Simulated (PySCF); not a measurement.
**What builds the first ionisation energy along the noble gases**

All values are computed (PySCF 2.14, energy differences of UHF-based or UKS calculations, no spin-orbit coupling). Each column adds one step, in eV (sums use unrounded values): valence MP2, valence CCSD, valence triples, then the next inner shell at CCSD(T) (Ne 1s, Ar 2s 2p, Kr 3s 3p 3d, Xe 4s 4p 4d, Rn 5s 5p 5d). References (NIST) marked * lie between the lowest fine-structure levels; the others compare directly ((s) semi-empirical, (t) theoretical).

```tsv
element	UHF	+ MP2	+ CCSD	+ (T)	+ inner shell	sum	reference
Ne [Ne] → [He] 2s2 2p5 (x2c-TZVPPall, spin-free X2C)	19.653	1.864	-0.261	0.048	0.007	21.311	21.597
Ar [Ar] → [Ne] 3s2 3p5 (x2c-TZVPPall, spin-free X2C)	14.556	1.115	-0.181	0.040	0.005	15.535	15.819
Kr [Kr] → [Ar] 3d10 4s2 4p5 (x2c-TZVPPall, spin-free X2C)	13.057	0.943	-0.119	0.040	0.018	13.939	14.222
Rn [Rn] → [Xe] 4f14 5d10 6s2 6p5 (x2c-TZVPPall, spin-free X2C)	10.773	0.730	-0.065	0.033	0.064	11.534	10.748 *
```

**Question.** Estimate the missing row, Xe [Xe] → [Kr] 4d10 5s2 5p5 (x2c-TZVPPall, spin-free X2C).

**Answer.** The calculation gives UHF 11.543; + MP2 0.759; + CCSD -0.078; + (T) 0.032; + inner shell 0.051; sum 12.308. The reference value is 12.565.

What remains against the references is mostly basis incompleteness and, for starred values, spin-orbit coupling.

These are valence bases, so the inner-shell step is incomplete.
